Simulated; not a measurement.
Cost and result for the atomization energy of `CCCCNC` (19 atoms, 18 bonds).

| atom | x (Å) | y (Å) | z (Å) |
| --- | --- | --- | --- |
| C1 | -1.373 | -0.480 | -1.797 |
| C2 | -0.853 | 0.857 | -1.298 |
| C3 | 0.617 | 0.832 | -0.893 |
| C4 | 0.949 | -0.138 | 0.228 |
| N5 | 0.180 | 0.136 | 1.422 |
| C6 | 0.498 | -0.750 | 2.518 |
| H7 | -2.401 | -0.394 | -2.155 |
| H8 | -1.367 | -1.231 | -1.004 |
| H9 | -0.764 | -0.861 | -2.624 |
| H10 | -1.454 | 1.180 | -0.444 |
| H11 | -0.984 | 1.614 | -2.078 |
| H12 | 0.925 | 1.841 | -0.592 |
| H13 | 1.234 | 0.575 | -1.761 |
| H14 | 0.723 | -1.163 | -0.085 |
| H15 | 2.039 | -0.112 | 0.415 |
| H16 | 0.326 | 1.099 | 1.704 |
| H17 | 0.204 | -1.771 | 2.257 |
| H18 | 1.569 | -0.772 | 2.780 |
| H19 | -0.067 | -0.461 | 3.407 |

Total charge 0; spin multiplicity 1. The structure was optimised at the PBE0-D4/def2-TZVP level. It is one conformer, not always the lowest. Program: an electronic-structure code. All runs use 2 threads of an AMD EPYC 7R13 on a shared host and a share of an NVIDIA H100 80 GB. Times are those of one run each, without the atoms' runs, and a repeat can differ threefold. Electronic energies, without spin–orbit coupling; frozen cores. CCSD(T)/CBS adds CCSD(T) − MP2 in def2-TZVPP to the MP2 limit, and its time is that of the two runs behind it. T1 = 0.009. B3LYP takes the VWN-RPA correlation (the form of Gaussian; ORCA's B3LYP/G).

CCSD(T)/CBS is a level of theory with its own doubt, some kJ/mol a heavy atom from the limit and from the frozen cores, so smaller differences don't rank the functionals.

```json
{"level": "PBE0-D4/def2-TZVPP", "functions": "368", "wall time": "1.6 s", "atomization (kcal/mol)": "1766.3", "difference from CCSD(T)/CBS": "11.8", "per bond": "0.7"}
{"level": "PBE-D4/def2-TZVPP (with forces)", "functions": "368", "wall time": "2 s", "atomization (kcal/mol)": "1787.6", "difference from CCSD(T)/CBS": "33.1", "per bond": "1.8"}
{"level": "B3LYP-D4/def2-TZVPP (with forces)", "functions": "368", "wall time": "2.2 s", "atomization (kcal/mol)": "1759.5", "difference from CCSD(T)/CBS": "5.0", "per bond": "0.3"}
{"level": "r2SCAN-D4/def2-TZVPP (with forces)", "functions": "368", "wall time": "2.2 s", "atomization (kcal/mol)": "1755.2", "difference from CCSD(T)/CBS": "0.7", "per bond": "0.0"}
{"level": "B2PLYP/def2-TZVPP", "functions": "368", "wall time": "2.5 s", "atomization (kcal/mol)": "1739.3", "difference from CCSD(T)/CBS": "-15.2", "per bond": "-0.8"}
{"level": "ωB97X-V/def2-TZVPP", "functions": "368", "wall time": "2.5 s", "atomization (kcal/mol)": "1759.1", "difference from CCSD(T)/CBS": "4.6", "per bond": "0.3"}
{"level": "ωB97M-V/def2-TZVPP (with forces)", "functions": "368", "wall time": "3.5 s", "atomization (kcal/mol)": "1760.6", "difference from CCSD(T)/CBS": "6.1", "per bond": "0.3"}
{"level": "MP2/def2-QZVPP", "functions": "732", "wall time": "4.1 s", "atomization (kcal/mol)": "1751.4", "difference from CCSD(T)/CBS": "-3.1", "per bond": "-0.2"}
{"level": "CCSD(T)/def2-TZVPP", "functions": "368", "wall time": "8 s", "atomization (kcal/mol)": "1716.0", "difference from CCSD(T)/CBS": "-38.5", "per bond": "-2.1"}
{"level": "CCSD(T)/CBS(def2)", "functions": "–", "wall time": "12 s", "atomization (kcal/mol)": "1754.5", "difference from CCSD(T)/CBS": "0.0", "per bond": "0.0"}
```

In def2-TZVPP, CCSD(T) changes the Hartree–Fock value by +410.2 kcal/mol (the triples alone add +20.5 kcal/mol) and MP2 changes it by +423.0 kcal/mol; breaking electron pairs costs correlation energy, which Hartree–Fock lacks. The D4 term adds +13.2 kcal/mol with B3LYP and +7.1 kcal/mol with PBE0; it sums over pairs of atoms, weighted by their polarisabilities, and B3LYP, whose exchange is more repulsive, gets the larger term. From PBE to PBE0 (25 % exact exchange), in def2-TZVPP and without D4, the atomization energy moves by −20.0 kcal/mol: exact exchange takes away binding that semilocal exchange gives to molecules.
